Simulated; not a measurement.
Input: A basis named .json is the Basis Set Exchange file of that set.

Input:
```yaml
crystal:
  periodic: [false, false, false]
  atoms:
    - {symbol: C, position_ang: [-0.09071946, 0.00000000, 0.00000000]}
    - {symbol: H, position_ang: [0.27215839, 0.00000000, -1.03552753]}
    - {symbol: H, position_ang: [0.27215839, 0.00000000, 1.03552753]}
basis:
  gaussian:
    orbitals: def2-QZVPP.json
hamiltonian:
  xc: {name: PBE0}
total_charge: 1
magnetization: {spin_polarized: true, initial_magnetization: 1}
```

**Question.** Predict the final energy.

**Answer.** -38.73235 Eh (PBE0/def2-QZVPP). The basis has 117 functions.
